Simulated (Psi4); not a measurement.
# CH3BO (Borane carbonyl): TPSSh/def2-TZVP

Aim: the vertical singlet–triplet gap of CH3BO (Borane carbonyl) at TPSSh/def2-TZVP, from 2 runs. 

The results are computed with Psi4 1.11.

5 further runs of the same task are left out: 2 that didn't finish, 3 set aside as unsound or not needed. Runs told in other sessions of the task aren't counted.

## (1) The structure to begin with

CH3BO: 6 atoms, total charge 0, spin state singlet. SMILES: `[BH3-]C#[O+]`. Geometry: relaxed at PBE0-D4/def2-TZVP.

Bond lengths: B1–C2 1.512 Å, C2–O3 1.127 Å, B1–H4 1.209 Å, B1–H5 1.209 Å, B1–H6 1.209 Å. Angles: B1–C2–O3 179.9°, C2–B1–H4 104.6°, C2–B1–H5 104.5°, C2–B1–H6 104.5°, H4–B1–H5 113.9°, H4–B1–H6 113.9°, H5–B1–H6 113.9°.

## (2) A single-point energy at TPSSh/def2-TZVP

The input, ch3bo.xyz:

```xyz
6
CH3BO
B     -0.275160     0.419730    -0.199910
C      0.494180    -0.755680     0.359250
O      1.068320    -1.631140     0.776320
H     -1.437140     0.121710    -0.050320
H      0.069540     0.485120    -1.356800
H      0.080260     1.360240     0.471460
```

The input, run.py:

```python
import psi4

psi4.set_memory(2200000000)
psi4.set_num_threads(1)
psi4.core.set_output_file('run.log', False)

with open('ch3bo.xyz') as f:
    atoms = ''.join(f.readlines()[2:])
molecule = psi4.geometry('0 1\n' + atoms + 'symmetry c1\nno_reorient\nno_com')

options = {'basis': 'def2-TZVP', 'puream': True, 'e_convergence': 1e-09, 'd_convergence': 1e-08, 'scf_type': 'pk', 'dft_radial_points': 99, 'dft_spherical_points': 590}
psi4.set_options(options)

e = psi4.energy("TPSSH", molecule=molecule)
print(f'total energy {e:.8f} hartree = {e * 27.211386:.5f} eV')
```

The run is started by

```
$ python run.py
```

run.log:

```text
[...]
  Running in c1 symmetry.
[...]
  Nuclear repulsion =   56.830250486033535
[...]
  Multiplicity = 1
[...]
  Nalpha       = 11
  Nbeta        = 11
[...]
    Number of basis functions: 111
[...]
   @RKS iter   1:  -139.84189591656605   -4.46970e-01   5.29670e-03 ADIIS/DIIS
[...]
   @RKS iter  10:  -140.03576940906262   -1.22782e-11   6.33471e-09 DIIS
[...]
    Orbital Energies [Eh]
    ---------------------
    Doubly Occupied:
       1A    -19.183259     2A    -10.272027     3A     -6.655603
       4A     -1.170057     5A     -0.642780     6A     -0.545697
       7A     -0.492884     8A     -0.492880     9A     -0.387304
      10A     -0.329207    11A     -0.329204
[...]
  @RKS Final Energy:  -140.03576940906262
   => Energetics <=
    Nuclear Repulsion Energy =             56.8302504860335347
    One-Electron Energy =                -300.8571336256012501
    Two-Electron Energy =                 121.3052482301533246
    DFT Exchange-Correlation Energy =     -17.3141344996482367
    Empirical Dispersion Energy =           0.0000000000000000
    VV10 Nonlocal Energy =                  0.0000000000000000
    Total Energy =                       -140.0357694090626239
[...]
 Multipole Moments:
 ------------------------------------------------------------------------------------
     Multipole            Electronic (a.u.)      Nuclear  (a.u.)        Total (a.u.)
 ------------------------------------------------------------------------------------
 L = 1.  Multiply by 2.5417464519 to convert [e a0] to [Debye]
 Dipole X            :        -16.4403490           16.7212416            0.2808926
 Dipole Y            :         25.1148369          -25.5443351           -0.4294982
 Dipole Z            :        -11.9483496           12.1525453            0.2041957
 Magnitude           :                                                    0.5523271
[...]
```

Standard output:

```text
total energy -140.03576941 hartree = -3810.56738 eV
```

Run time: 38 s. Hardware: 1 thread of Intel Xeon Platinum 8488C (Sapphire Rapids), shared host; peak memory 0.92 GiB.

## (3) The triplet at the same level

The input, input.inp:

```
memory 2200 MB

molecule mol {
  0 3
  B     -0.51997704     0.79317475    -0.37777515
  C      0.93386486    -1.42802824     0.67888411
  O      2.01883221    -3.08240787     1.46703219
  H     -2.71580100     0.22999857    -0.09509102
  H      0.13141155     0.91674394    -2.56398041
  H      0.15166942     2.57048106     0.89093028
  units bohr
  symmetry c1
  no_reorient
  no_com
}

set reference uks
set puream true
set e_convergence 1e-09
set d_convergence 1e-08
set scf_type pk
set dft_radial_points 99
set dft_spherical_points 590
set maxiter 100

e_tot, wfn = energy('tpssh/def2-TZVP', return_wfn=True)
oeprop(wfn, 'MULLIKEN_CHARGES', 'QUADRUPOLE', 'LOWDIN_CHARGES')
print_variables()
```

The run is started by

```
$ psi4 -i input.inp -o input.out -n 1
```

input.out:

```text
[...]
  Running in c1 symmetry.
[...]
  Nuclear repulsion =   56.830250529776478
[...]
  Multiplicity = 3
[...]
  Nalpha       = 12
  Nbeta        = 10
[...]
    Number of basis functions: 111
[...]
   @UKS iter   1:  -139.60975442655382   -2.14828e-01   5.29516e-03 ADIIS/DIIS
[...]
   @UKS iter  48:  -139.80776463646851   -1.67404e-11   3.08478e-09 DIIS
[...]
   @S^2 Observed:                2.010084742E+00
[...]
  @UKS Final Energy:  -139.80776463646851
   => Energetics <=
    Nuclear Repulsion Energy =             56.8302505297764782
    One-Electron Energy =                -301.2672148804058452
    Two-Electron Energy =                 121.9809075458547483
    DFT Exchange-Correlation Energy =     -17.3517078316939077
    Empirical Dispersion Energy =           0.0000000000000000
    VV10 Nonlocal Energy =                  0.0000000000000000
    Total Energy =                       -139.8077646364685052
  UHF NO Occupations:
  HONO-2 :   10  A 1.9972806
  HONO-1 :   11  A 1.0000000
[...]
 Multipole Moments:
 ------------------------------------------------------------------------------------
     Multipole            Electronic (a.u.)      Nuclear  (a.u.)        Total (a.u.)
 ------------------------------------------------------------------------------------
 L = 1.  Multiply by 2.5417464519 to convert [e a0] to [Debye]
 Dipole X            :        -17.2672013           16.7212416           -0.5459597
 Dipole Y            :         25.9244776          -25.5443351            0.3801425
 Dipole Z            :        -12.3350522           12.1525453           -0.1825069
 Magnitude           :                                                    0.6898472
 L = 2.  Multiply by 1.3450342976 to convert [e a0^2] to [Debye ang]
 Quadrupole XX       :        -60.4864515           46.6058177          -13.8806338
 Quadrupole XY       :         61.3701768          -59.9608862            1.4092906
[...]
  Mulliken Charges: (a.u.)
   Center  Symbol    Alpha    Beta     Spin     Total
       1     B     2.80246  2.53986  0.26260 -0.34231
       2     C     3.28581  2.66354  0.62227  0.05065
       3     O     4.22513  3.82582  0.39931 -0.05095
       4     H     0.64694  0.16994  0.47700  0.18313
       5     H     0.52095  0.39871  0.12223  0.08034
       6     H     0.51872  0.40214  0.11658  0.07915
   Total alpha = 12.00000, Total beta = 10.00000, Total charge =  0.00000
  Lowdin Charges: (a.u.)
   Center  Symbol    Alpha    Beta     Spin     Total
[...]
```

Wall time 3.9 min (1 thread of Intel Xeon Platinum 8488C (Sapphire Rapids), shared host); peak memory 0.91 GiB.

## (4) What came out

At TPSSh/def2-TZVP:

```
                                        quantity          value
                           singlet: total energy  -140.03577 Eh
                          singlet: dipole moment         1.40 D
                            singlet: HOMO energy       -8.96 eV
                            singlet: LUMO energy       -1.89 eV
                          singlet: HOMO–LUMO gap        7.07 eV
                           triplet: total energy  -139.80776 Eh
                          triplet: dipole moment         1.75 D
     triplet: HOMO energy (highest over α and β)       -2.74 eV
                                   triplet: ⟨S²⟩          2.010
vertical energy of the triplet above the singlet       6.204 eV
```

At this shape the triplet lies 6.20 eV (599 kJ/mol) above the singlet. With no_com the log's rotational constants are taken about the origin, not the centre of mass, so they aren't the molecule's.
